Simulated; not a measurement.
Isolated molecules relaxed with PBE0-D4/def2-TZVP; ΔE leaves out vibrations. CBS: MP2 limit from def2 TZ/QZ plus the TZ coupled-cluster correction, frozen cores. This one scheme is used for every species. Functionals use def2-TZVPP. Each species was taken in one conformer, which may not be the lowest.

Reaction (substitution at a C–S bond): `SSC1CO1` + NH₃ → `NC1CO1` + `SS`

Problem. Is it downhill or uphill in electronic energy at CCSD(T)/CBS, and by how much? (An estimate is asked.)

Solution. The calculation gave: Uphill: ΔE = +0.17 eV.

Problem. What do these levels give: PBE-D4, PBE0-D4, ωB97M-V, B2PLYP, PBE, r2SCAN, PBE0, SCS-MP2/def2-TZVPP, CCSD/def2-TZVPP, MP2/def2-QZVPP, MP2/CBS(def2), CCSD/CBS(def2)? (Estimate.)

Solution. The program gave: PBE-D4 0.18, PBE0-D4 0.14, ωB97M-V 0.12, B2PLYP 0.12, PBE 0.13, r2SCAN 0.15, PBE0 0.10, SCS-MP2/def2-TZVPP 0.15, CCSD/def2-TZVPP 0.09, MP2/def2-QZVPP 0.22, MP2/CBS(def2) 0.24, CCSD/CBS(def2) 0.12 eV.

Largest T1 diagnostic among the species: 0.013.

The D4 term adds +0.07 eV with B3LYP and +0.04 eV with PBE0; it sums over pairs of atoms, weighted by their polarisabilities, and B3LYP, whose exchange is more repulsive, gets the larger term. In def2-TZVPP, CCSD(T) changes the Hartree–Fock value by +0.17 eV (the triples alone add +0.04 eV) and MP2 changes it by +0.24 eV. From PBE to PBE0 (25 % exact exchange), in def2-TZVPP and without D4, ΔE moves by −0.03 eV.

B3LYP here is the variant with VWN-RPA as its local correlation; programs differ in this.

Wall-clock times of runs on species here (4 to 9 atoms): PBE0-D4/def2-TZVPP single point (4 runs), 0.46 to 3.1 s each; wB97M-V/def2-TZVPP single point (4 runs), 1.9 to 11 s each; PBE0-D4/def2-TZVP relaxation (4 runs), 2.4 to 28 s each; CCSD(T)/def2-TZVPP single point (4 runs), 1.6 s to 2 min each. They ran on 2 to 4 threads of various AMD EPYC and Arm Neoverse processors. The hosts were shared, so the times are rough. The program was a development build.
